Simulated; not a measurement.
# A workflow on BF2 (SMILES F[B]F)

Wanted: energy and gradient (USPW92/splines), then energy and forces (USPW92/cc-pVDZ), then energy and gradient (USPW92/cc-pVTZ), then energy and gradient (USPW92/pcseg-2), then energy and gradient (USPW92/6-31G*) of BF2. 

The calculation is run with an electronic-structure code.

### Step 1. The structure to begin with

BF2: 3 atoms, total charge 0, spin state doublet. As SMILES, `F[B]F`. Geometry: relaxed at PBE0-D4/def2-TZVP.

Bond lengths: F1–B2 1.306 Å, B2–F3 1.306 Å. Angles: F1–B2–F3 121.1°.

### Step 2. Energy and forces at USPW92/splines (run 1)

Input file input.yaml:

```yaml
crystal:
  periodic: [false, false, false]
  atoms:
    - {symbol: F, position_ang: [0.513100, -1.044300, 0.160000]}
    - {symbol: B, position_ang: [0.279000, 0.240500, 0.181300]}
    - {symbol: F, position_ang: [-0.802900, 0.738900, -0.354600]}
basis:
  splines: {}
magnetization:
  spin_polarized: true
  initial_magnetization: 1
hamiltonian:
  xc: {name: SPW92}
accuracy: medium
output: {forces: true}
```

Run with:

```sh
$ dft run input.yaml --threads 1 --pin off --max-ram 2610MiB --events-out events.jsonl --progress --plain --runs-dir runs
```

The log of the run:

```text
Warning: RAYON_NUM_THREADS=1 ignored (pool sized by the plan → 1); use --threads N
[... 15 lines left out ...]
Total energy: -6071.988312 eV
[... 2 lines left out ...]
Atom 2 at    -0.802900     0.738900    -0.354600 Å, force     0.206758    -0.108026     0.101645 eV/Å
```

Run time: 32 s. Hardware: 1 thread of Arm Neoverse V1, shared host; peak memory 1.2 GiB.

### Step 3. Energy and forces at USPW92/cc-pVDZ (run 2)

Input file molecule.yaml:

```yaml
crystal:
  periodic: [false, false, false]
  atoms:
    - symbol: F
      position_ang: [0.513100, -1.044300, 0.160000]
    - symbol: B
      position_ang: [0.279000, 0.240500, 0.181300]
    - symbol: F
      position_ang: [-0.802900, 0.738900, -0.354600]
basis:
  gaussian:
    orbitals: cc-pVDZ
magnetization:
  spin_polarized: true
  initial_magnetization: 1
hamiltonian:
  xc: {name: SPW92}
output: {forces: true, orbitals: {seedname: orbitals}}
```

Run with:

```sh
$ dft run molecule.yaml --threads 1 --pin off --max-ram 2610MiB --events-out events.jsonl --progress --plain --runs-dir runs
```

The log of the run:

```text
Warning: RAYON_NUM_THREADS=1 ignored (pool sized by the plan → 1); use --threads N
Functional definition: SPW92
  name "SPW92"
  exchange = slater_x
  correlation = pw_c
426 factors; their error is unknown
mean field evaluation 1: about -6067.4296 eV, gradient 2.1e1 eV
mean field evaluation 2: about -6064.1004 eV, gradient 3.9e1 eV
mean field evaluation 4: about -6068.6191 eV, gradient 2.3e-1 eV
mean field evaluation 8: about -6068.5933 eV, gradient 2.6e-2 eV
mean field -6068.59326591 eV, -223.0166890821 hartree, gradient 2.6e-5 eV, S^2 0.751455; 0 other end points of the search recorded, 0 dependent functions left out
the calculation of the forces begins
reference -6068.59328760 eV, -223.0166898791 hartree; 12, 11 occupied and 30, 31 virtual orbitals, 426 factors
Total energy: -6068.59328760 eV, -223.0166898791 hartree
Atom 0 at     0.513100    -1.044300     0.160000 Å, force     0.057720    -0.508966    -0.027664 eV/Å
Atom 1 at     0.279000     0.240500     0.181300 Å, force     0.375661     0.350904     0.247181 eV/Å
Atom 2 at    -0.802900     0.738900    -0.354600 Å, force    -0.433381     0.158062    -0.219517 eV/Å
Dipole moment:     0.003380     0.003078     0.002215 e Å
```

Run time: 0.48 s. Hardware: 1 thread of Arm Neoverse V1, shared host; peak memory 0.084 GiB.

### Step 4. Energy and forces at USPW92/cc-pVTZ (run 3)

input.yaml, as its differences from that of step 2:

```diff
@@ -7,3 +7,7 @@
 basis:
-  splines: {}
+  gaussian:
+    orbitals: cc-pVTZ
+output:
+  forces: true
+  orbitals: {seedname: orbitals}
 magnetization:
@@ -13,3 +17,2 @@
   xc: {name: SPW92}
-accuracy: medium
-output: {forces: true}
+total_charge: 0
```

Run with:

```sh
$ dft run input.yaml --threads 1 --pin off --max-ram 2610MiB --events-out events.jsonl --progress --plain --runs-dir runs
```

The log of the run:

```text
Warning: RAYON_NUM_THREADS=1 ignored (pool sized by the plan → 1); use --threads N
[... 4 set-up lines as earlier in the session ...]
504 factors; their error is unknown
mean field evaluation 1: about -6069.6372 eV, gradient 2.5e1 eV
mean field evaluation 2: about -6064.9681 eV, gradient 4.9e1 eV
mean field evaluation 4: about -6071.2469 eV, gradient 4.2e-1 eV
mean field evaluation 8: about -6071.2251 eV, gradient 2.4e-2 eV
mean field -6071.22512591 eV, -223.1134081532 hartree, gradient 2.3e-5 eV, S^2 0.751495; 0 other end points of the search recorded, 0 dependent functions left out
the calculation of the forces begins
reference -6071.22515123 eV, -223.1134090835 hartree; 12, 11 occupied and 78, 79 virtual orbitals, 504 factors
Total energy: -6071.22515123 eV, -223.1134090835 hartree
Atom 0 at     0.513100    -1.044300     0.160000 Å, force    -0.050246     0.116497    -0.014002 eV/Å
Atom 1 at     0.279000     0.240500     0.181300 Å, force    -0.044054    -0.038594    -0.028689 eV/Å
Atom 2 at    -0.802900     0.738900    -0.354600 Å, force     0.094300    -0.077903     0.042691 eV/Å
Dipole moment:     0.016248     0.015011     0.010672 e Å
```

Run time: 0.84 s. Hardware: 1 thread of Arm Neoverse V1, shared host; peak memory 0.11 GiB.

### Step 5. Energy and forces at USPW92/pcseg-2 (run 6)

Input file run.yaml:

```yaml
crystal:
  periodic: [false, false, false]
  atoms:
    - {symbol: F, position_ang: [0.513100, -1.044300, 0.160000]}
    - {symbol: B, position_ang: [0.279000, 0.240500, 0.181300]}
    - {symbol: F, position_ang: [-0.802900, 0.738900, -0.354600]}
basis:
  gaussian:
    orbitals: pcseg-2
magnetization:
  spin_polarized: true
  initial_magnetization: 1
hamiltonian:
  xc: {name: SPW92}
output:
  forces: true
  orbitals: {seedname: orbitals}
```

Run with:

```sh
$ dft run run.yaml --threads 1 --pin off --max-ram 2610MiB --events-out events.jsonl --progress --plain --runs-dir runs
```

The log of the run, cut to the lines that bear on the results:

```text
Warning: RAYON_NUM_THREADS=1 ignored (pool sized by the plan → 1); use --threads N
[... 2 set-up lines as earlier in the session ...]
[...]
488 factors; their error is unknown
[...]
mean field -6071.41020732 eV, -223.1202097692 hartree, gradient 1.4e-5 eV, S^2 0.751497; 0 other end points of the search recorded, 0 dependent functions left out
[...]
reference -6071.41023553 eV, -223.1202108060 hartree; 12, 11 occupied and 78, 79 virtual orbitals, 488 factors
Total energy: -6071.41023553 eV, -223.1202108060 hartree
Atom 0 at     0.513100    -1.044300     0.160000 Å, force    -0.044555     0.181095    -0.003344 eV/Å
Atom 1 at     0.279000     0.240500     0.181300 Å, force    -0.107365    -0.097386    -0.070306 eV/Å
Atom 2 at    -0.802900     0.738900    -0.354600 Å, force     0.151919    -0.083710     0.073650 eV/Å
Dipole moment:     0.022422     0.020735     0.014729 e Å
```

Run time: 0.97 s. Hardware: 1 thread of Arm Neoverse V1, shared host; peak memory 0.11 GiB.

### Step 6. Energy and forces at USPW92/6-31G(d) (Cartesian functions) (run 8)

Input file molecule.yaml:

```yaml
crystal:
  periodic: [false, false, false]
  atoms:
    - {symbol: F, position_ang: [0.513100, -1.044300, 0.160000]}
    - {symbol: B, position_ang: [0.279000, 0.240500, 0.181300]}
    - {symbol: F, position_ang: [-0.802900, 0.738900, -0.354600]}
basis:
  gaussian: {orbitals: "6-31G*"}
magnetization: {spin_polarized: true, initial_magnetization: 1}
hamiltonian: {xc: {name: SPW92}}
output: {forces: true, orbitals: {seedname: orbitals}}
```

Run with:

```sh
$ dft run molecule.yaml --threads 1 --pin off --max-ram 2610MiB --events-out events.jsonl --progress --plain --runs-dir runs
```

The log of the run:

```text
Warning: RAYON_NUM_THREADS=1 ignored (pool sized by the plan → 1); use --threads N
[... 4 set-up lines as earlier in the session ...]
393 factors; their error is unknown
mean field evaluation 1: about -6067.2004 eV, gradient 2.1e1 eV
mean field evaluation 2: about -6063.8771 eV, gradient 4.0e1 eV
mean field evaluation 4: about -6068.3648 eV, gradient 2.8e-1 eV
mean field evaluation 8: about -6068.3377 eV, gradient 2.9e-2 eV
mean field -6068.33774703 eV, -223.0072989365 hartree, gradient 3.6e-5 eV, S^2 0.751408; 0 other end points of the search recorded, 0 dependent functions left out
the calculation of the forces begins
reference -6068.33776219 eV, -223.0072994934 hartree; 12, 11 occupied and 33, 34 virtual orbitals, 393 factors
Total energy: -6068.33776219 eV, -223.0072994934 hartree
Atom 0 at     0.513100    -1.044300     0.160000 Å, force    -0.008680    -0.144301    -0.021594 eV/Å
Atom 1 at     0.279000     0.240500     0.181300 Å, force     0.134988     0.127646     0.089002 eV/Å
Atom 2 at    -0.802900     0.738900    -0.354600 Å, force    -0.126308     0.016655    -0.067408 eV/Å
Dipole moment:     0.005609     0.005146     0.003680 e Å
```

Run time: 0.5 s. Hardware: 1 thread of Arm Neoverse V1, shared host; peak memory 0.084 GiB.

### Step 7. Results

```
                                                 quantity          value
                      run 1, USPW92/splines: total energy  -223.14145 Eh
run 1, USPW92/splines: HOMO energy (highest over α and β)       -5.81 eV
 run 1, USPW92/splines: LUMO energy (lowest over α and β)       -3.86 eV
          run 1, USPW92/splines: largest force on an atom     0.254 eV/Å
                      run 2, USPW92/cc-pVDZ: total energy  -223.01669 Eh
                     run 2, USPW92/cc-pVDZ: dipole moment         0.02 D
run 2, USPW92/cc-pVDZ: HOMO energy (highest over α and β)       -5.38 eV
 run 2, USPW92/cc-pVDZ: LUMO energy (lowest over α and β)       -3.41 eV
                              run 2, USPW92/cc-pVDZ: ⟨S²⟩          0.751
          run 2, USPW92/cc-pVDZ: largest force on an atom     0.570 eV/Å
                      run 3, USPW92/cc-pVTZ: total energy  -223.11341 Eh
                     run 3, USPW92/cc-pVTZ: dipole moment         0.12 D
run 3, USPW92/cc-pVTZ: HOMO energy (highest over α and β)       -5.66 eV
 run 3, USPW92/cc-pVTZ: LUMO energy (lowest over α and β)       -3.68 eV
                              run 3, USPW92/cc-pVTZ: ⟨S²⟩          0.751
          run 3, USPW92/cc-pVTZ: largest force on an atom     0.130 eV/Å
                      run 6, USPW92/pcseg-2: total energy  -223.12021 Eh
                     run 6, USPW92/pcseg-2: dipole moment         0.16 D
run 6, USPW92/pcseg-2: HOMO energy (highest over α and β)       -5.79 eV
 run 6, USPW92/pcseg-2: LUMO energy (lowest over α and β)       -3.83 eV
                              run 6, USPW92/pcseg-2: ⟨S²⟩          0.751
          run 6, USPW92/pcseg-2: largest force on an atom     0.188 eV/Å
                       run 8, USPW92/6-31G*: total energy  -223.00730 Eh
                      run 8, USPW92/6-31G*: dipole moment         0.04 D
 run 8, USPW92/6-31G*: HOMO energy (highest over α and β)       -5.07 eV
  run 8, USPW92/6-31G*: LUMO energy (lowest over α and β)       -3.01 eV
```

In words: The largest force (run 1, USPW92/splines) is 0.25 eV/Å: the shape isn't a stationary point for this species at this level. The largest force (run 2, USPW92/cc-pVDZ) is 0.57 eV/Å: the shape isn't a stationary point for this species at this level. Mulliken charges (run 6, USPW92/pcseg-2) run from -0.21 on F3 to +0.43 on B2.
